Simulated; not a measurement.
We consider PbO (Pbcm, No. 57), described by G0W0@PBEsol (hard PAW, contour deformation).

The cell has the measured lattice parameters. Conventional cell: a = 5.8931 Å, b = 5.4904 Å, c = 4.7528 Å, α = 90.00°, β = 90.00°, γ = 90.00°.

The quasiparticle gap at Γ at a fixed k mesh 2×2×2:

```
response cutoff           value (eV)
------------------------  ----------
105 eV, 690 empty bands        4.126
140 eV, 1063 empty bands       4.187
175 eV, 1485 empty bands       4.235
210 eV, 1952 empty bands       4.268
```

Task: Taking the value to converge with the response cutoff E as E^(−3/2), extrapolate from the last two rows.

Result: With y = y∞ + c/w and weights w = 2315 and 3043 for the last two rows, y∞ = (w2 y2 − w1 y1)/(w2 − w1) = (3043 × 4.268 − 2315 × 4.235)/728 = 4.373 eV, which lies 0.105 beyond the last row. Successive pairs of rows give 4.300, 4.356, 4.373. The limit also hangs on the law assumed, so its last digits aren't firm.

The other settings are not extrapolated, so this is the limit in one setting alone.

The smallest gap on this mesh is 3.39 eV at the 210 eV cutoff. It is indirect, from Γ to the zone corner (½, ½, ½).

Spin–orbit coupling is not included; with these elements it can move the gap by several tenths of an eV or more.

Note: filled d or f shells below the valence bands can shift G0W0 gaps through exchange with them, which wasn't tested here.
